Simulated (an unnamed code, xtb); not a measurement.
**Relative energy of two isomers of C4H8O**

We compare a, `CCC(C)=O`, a singlet, with b, `CC(C)C=O`, a singlet. Both are isolated molecules in the gas phase, relaxed with PBE-D3(BJ)/def2-SVP, each in the lowest conformer that the search found.

Runs give these differences E(b) − E(a): GFN2-xTB +7.0 kcal/mol; HF/STO-3G +6.1 kcal/mol (at GFN2-xTB geometries); r2SCAN-D4/def2-SVP +6.9 kcal/mol (at GFN2-xTB geometries).

Task: Estimate E(b) − E(a) at the level CCSD(T)/def2-SVP + ΔMP2/def2-TZVPP.

Result: Calculated at CCSD(T)/def2-SVP + ΔMP2/def2-TZVPP: E(b) − E(a) = +5.7 kcal/mol, so structure a lies lower.

The same difference at several levels:

| level | geometry | E(b) − E(a) (kcal/mol) | departure from the last row (kcal/mol) | job, with rough time for the two |
| --- | --- | --- | --- | --- |
| GFN2-xTB | GFN2-xTB | +7.0 | +1.4 | optimisation |
| HF/STO-3G | GFN2-xTB | +6.1 | +0.5 | single point, 0.24 s |
| r2SCAN-D4/def2-SVP | GFN2-xTB | +6.9 | +1.3 | single point, 1.7 s |
| PBE-D3(BJ)/def2-SVP | PBE-D3(BJ)/def2-SVP | +6.5 | +0.9 | optimisation, 25 s |
| HF/def2-SVP | PBE-D3(BJ)/def2-SVP | +6.9 | +1.2 | part of the CCSD(T) run |
| MP2/def2-SVP | PBE-D3(BJ)/def2-SVP | +5.1 | −0.5 | part of the CCSD(T) run |
| CCSD(T)/def2-SVP | PBE-D3(BJ)/def2-SVP | +5.2 | −0.5 | single point |
| CCSD(T)/def2-SVP + ΔMP2/def2-TZVPP | PBE-D3(BJ)/def2-SVP | +5.7 |  | single point, 20 s |

As drawn, both hold the same kinds of bond in the same numbers.

None of the levels shown reverses the order. The largest departure from CCSD(T)/def2-SVP + ΔMP2/def2-TZVPP is that of GFN2-xTB, 1.4 kcal/mol. The last row adds to CCSD(T) the change of the MP2 difference between the two basis sets, here +0.5 kcal/mol.

With harmonic frequencies from PBE-D3(BJ)/def2-SVP (ideal gas, rigid rotor, one conformer each, 298.15 K, 1 atm): on the last row, ΔE + ΔZPE = +5.9 kcal/mol. A mode under 50 cm⁻¹ makes harmonic enthalpies and free energies unreliable, so none is given.

The correlated steps freeze 5 core orbitals. Programs: unnamed code, xtb 6.7.1; the last row on 2 threads of Intel(R) Xeon(R) 6975P-C (Granite Rapids) on a shared host.
